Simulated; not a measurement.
Related cells compared by their volume per atom.

Cell A: NaFe2(CN)6 (F-43m), 15 atoms in the cell; this is a structure built by hand that this text hasn't matched to a measured one; spin state with PBE: net moment 5.0 μB a cell, k-point mesh 6×6×6 on the run's own vectors.
```yaml
crystal:
  lattice:
    - [0.00000, 5.12630, 5.12630]
    - [5.12630, 0.00000, 5.12630]
    - [5.12630, 5.12630, 0.00000]
  atoms:
    - { symbol: Fe, position: [0.00000, 0.00000, 0.00000] }
    - { symbol: Fe, position: [0.50000, 0.50000, 0.50000] }
    - { symbol: C, position: [0.68322, 0.31678, 0.68322] }
    - { symbol: N, position: [0.79774, 0.20226, 0.79774] }
    - { symbol: C, position: [0.31678, 0.68322, 0.31678] }
    - { symbol: N, position: [0.20226, 0.79774, 0.20226] }
    - { symbol: C, position: [0.31678, 0.68322, 0.68322] }
    - { symbol: N, position: [0.20226, 0.79774, 0.79774] }
    - { symbol: C, position: [0.68322, 0.31678, 0.31678] }
    - { symbol: N, position: [0.79774, 0.20226, 0.20226] }
    - { symbol: C, position: [0.31678, 0.31678, 0.68322] }
    - { symbol: N, position: [0.20226, 0.20226, 0.79774] }
    - { symbol: C, position: [0.68322, 0.68322, 0.31678] }
    - { symbol: N, position: [0.79774, 0.79774, 0.20226] }
    - { symbol: Na, position: [0.75000, 0.75000, 0.75000] }
```

Cell B: KFe2(CN)6 (F-43m), 15 atoms in the cell; this is a structure built by hand that this text hasn't matched to a measured one; spin state with PBE: net moment 5.0 μB a cell, k-point mesh 6×6×6 on the run's own vectors.
```yaml
crystal:
  lattice:
    - [0.00000, 5.13172, 5.13172]
    - [5.13172, 0.00000, 5.13172]
    - [5.13172, 5.13172, 0.00000]
  atoms:
    - { symbol: Fe, position: [0.00000, 0.00000, 0.00000] }
    - { symbol: Fe, position: [0.50000, 0.50000, 0.50000] }
    - { symbol: C, position: [0.68324, 0.31676, 0.68324] }
    - { symbol: N, position: [0.79765, 0.20235, 0.79765] }
    - { symbol: C, position: [0.31676, 0.68324, 0.31676] }
    - { symbol: N, position: [0.20235, 0.79765, 0.20235] }
    - { symbol: C, position: [0.31676, 0.68324, 0.68324] }
    - { symbol: N, position: [0.20235, 0.79765, 0.79765] }
    - { symbol: C, position: [0.68324, 0.31676, 0.31676] }
    - { symbol: N, position: [0.79765, 0.20235, 0.20235] }
    - { symbol: C, position: [0.31676, 0.31676, 0.68324] }
    - { symbol: N, position: [0.20235, 0.20235, 0.79765] }
    - { symbol: C, position: [0.68324, 0.68324, 0.31676] }
    - { symbol: N, position: [0.79765, 0.79765, 0.20235] }
    - { symbol: K, position: [0.75000, 0.75000, 0.75000] }
```

Cell C: RbFe2(CN)6 (F-43m), 15 atoms in the cell; this is a structure built by hand that this text hasn't matched to a measured one; spin state with PBE: net moment 5.0 μB a cell, k-point mesh 6×6×6 on the run's own vectors.
```xyz
15
Lattice="0.0000 5.1364 5.1364 5.1364 0.0000 5.1364 5.1364 5.1364 0.0000" Properties=species:S:1:pos:R:3 pbc="T T T"
Fe     0.0000     0.0000     0.0000
Fe     5.1364     5.1364     5.1364
C      5.1364     7.0188     5.1364
N      5.1364     8.1932     5.1364
C      5.1364     3.2540     5.1364
N      5.1364     2.0796     5.1364
C      7.0188     5.1364     5.1364
N      8.1932     5.1364     5.1364
C      3.2540     5.1364     5.1364
N      2.0796     5.1364     5.1364
C      5.1364     5.1364     3.2540
N      5.1364     5.1364     2.0796
C      5.1364     5.1364     7.0188
N      5.1364     5.1364     8.1932
Rb     7.7046     7.7046     7.7046
```

Computed with an electronic-structure code (plane waves, PAW), the program's default PAW set. Each column's cells are at rest at that level. No structure search was made; lower ones may exist. The d electrons get no Hubbard U. The meshes named are those of the closing points.

Values (Å³):

| cell | PBE | r2SCAN (own geometry) |
|---|---|---|
| A | 17.96 | 17.64 |
| B | 18.02 | 17.66 |
| C | 18.07 | 17.69 |

With PBE the value is lowest for A and highest for C. With r2SCAN (own geometry) the value is lowest for A and highest for C.

The program is a code for electronic structure.
